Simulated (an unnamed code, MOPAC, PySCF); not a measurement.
Quantity: vertical ionisation energy (energy after one electron is removed minus that of the parent at the parent's geometry), in eV, for 12 gas-phase cases. Each level is set beside frozen-core CCSD(T)/cc-pVTZ (unnamed code) at the same geometry; that level has limits of its own, so these are differences and not errors against nature. The cases were drawn at random from main-group species without core potentials whose T1 diagnostic is under 0.02 (0.04 for open shells) and whose DFT solution showed no instability where it was tested. HF, MP2 and DFT values come from PySCF or the unnamed code, semi-empirical ones (differences of heats of formation) from MOPAC.

| case | reference level | PBE-D3(BJ)/def2-TZVP |
|---|---|---|
| `CC#N` | 12.43 | 12.08 |
| `CCOC` (C–C–O–C torsion 72°) | 9.84 | 9.43 |
| `N` | 10.85 | 10.97 |
| `CN(C)C` | 8.36 | 8.16 |
| `B=NC#C` | 9.69 | 9.52 |
| `COC` | 10.09 | 9.71 |
| `BB=C` | 9.40 | 9.48 |
| `[SiH2]=C[SiH3]` | 8.90 | 8.74 |
| `O[SiH]([SiH3])[SiH3]` (H–O–Si–Si torsion 57°) | 9.63 | 9.18 |
| `N[C@@H]1BC1` | 9.10 | 8.60 |
| `S` | 10.30 | 10.35 |
| `C1SSS1` | 8.20 | 7.86 |

Question: How far do PBE and the other levels lie from the reference level over this set, and where does PBE do worst and best?

Answer: 
| level | cases | mean signed difference | mean absolute difference | largest |
|---|---|---|---|---|
| B3LYP-D3(BJ)/def2-TZVP | 7 | -0.098 | 0.175 | -0.237 |
| M06-2X/def2-TZVP | 5 | +0.031 | 0.097 | +0.141 |
| PBE-D3(BJ)/def2-TZVP | 12 | -0.226 | 0.266 | -0.49 |
| frozen-core MP2/cc-pVTZ | 12 | +0.169 | 0.172 | +0.386 |
| B3LYP/6-31G* | 12 | -0.234 | 0.247 | -0.46 |
| PBE/6-31G* | 12 | -0.367 | 0.371 | -0.76 |
| SVWN5/6-31G* | 11 | -0.191 | 0.275 | -0.65 |
| minus the HOMO energy of AM1 | 12 | +0.160 | 0.45 | +0.83 |
| minus the HOMO energy of B3LYP-D3(BJ)/def2-TZVP | 7 | -2.88 | 2.88 | -3.41 |
| minus the HOMO energy of B3LYP/6-31G* | 12 | -2.99 | 2.99 | -3.96 |
| minus the HOMO energy of HF/3-21G | 12 | +0.44 | 0.56 | +1.17 |
| minus the HOMO energy of HF/6-31G* | 12 | +0.45 | 0.63 | +1.41 |
| minus the HOMO energy of HF/STO-3G | 12 | -1.75 | 1.75 | -3.29 |
| minus the HOMO energy of M06-2X/def2-TZVP | 5 | -1.37 | 1.37 | -1.62 |
| minus the HOMO energy of PBE-D3(BJ)/def2-TZVP | 12 | -3.76 | 3.76 | -4.79 |
| minus the HOMO energy of PM3 | 12 | +0.193 | 0.67 | +1.19 |
| minus the HOMO energy of PM6 | 12 | -0.283 | 0.47 | -1.43 |
| minus the HOMO energy of PM7 | 12 | +0.146 | 0.386 | -0.93 |
| minus the HOMO energy of SVWN5/6-31G* | 12 | -3.99 | 3.99 | -5.38 |
| HF/6-31G* | 12 | -1.15 | 1.15 | -1.78 |
| HF/cc-pVTZ | 12 | -1.16 | 1.16 | -1.63 |
PBE-D3(BJ)/def2-TZVP lies farthest off for `N[C@@H]1BC1` (-0.49 eV); `O[SiH]([SiH3])[SiH3]` (H–O–Si–Si torsion 57°) (-0.45 eV); `CCOC` (C–C–O–C torsion 72°) (-0.412 eV). It lies closest for `S` (+0.043 eV); `BB=C` (+0.075 eV); `N` (+0.121 eV).
